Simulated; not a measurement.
# Zinc-blende CuCl: Born effective charge (magnitude) by level of theory

No measured value is used here.

```
level (code)     value (e)  cell (Å³/atom)
---------------  ---------  --------------
LDA             …           17.65
PBE          1.14           19.94
PBEsol       1.05           18.51
```

**Question.** Fill in the missing entries.

**Answer.** 
- LDA, value (e): 1.01

Each level is taken at its own relaxed cell. The program's density-functional and Hartree–Fock values are scalar-relativistic unless marked +SOC, with PAW data made under PBE.
